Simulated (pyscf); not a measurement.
**Routes from Cl–CH₂–Cl + H atom (H•)**

Candidate steps break at most two bonds and form at most two. Each was searched with GFN2-xTB (tblite) first. PySCF, gas phase, ωB97X-D3(BJ)/def2-SVP geometries. Correlated levels are frozen-core, on RHF or UHF. ΔMP2 is the change of the MP2 total energy from the triple- to the quadruple-zeta basis. Energies: CCSD(T)/def2-TZVPP + ΔMP2(QZVPP), eV, from the separated reactants, doublet surface.

| products | type | ΔE‡ | ΔE | ΔG‡ 298 K | ΔG‡ 900 K | ν‡ (cm⁻¹) |
|---|---|---|---|---|---|---|
| HCl + •H₂C–Cl | atom transfer | 0.40 | -1.09 | 0.62 | 1.14 | 1178i |
| H₃C–Cl + Cl• | substitution at C | 1.09 | -1.11 | 1.38 | 1.99 | 1528i |

Row 2: On the product side the descent ends in what is likely a three-electron adduct, which functionals tend to overbind, 0.28 eV under the separated species and 2.44 eV under the saddle at ωB97X-D3(BJ)/def2-TZVP. 

The table is not complete: H abstraction to H₂ + •CHCl₂, plain bond fissions and candidates not yet searched are not listed, and one of them may be faster. Each barrier is that of the saddle found; lower ones may exist. The CCSD(T) − MP2 part came from the unnamed code, without density fitting, on the same reference. Left out: orbital degeneracy and the spin-orbit lowering of Cl.
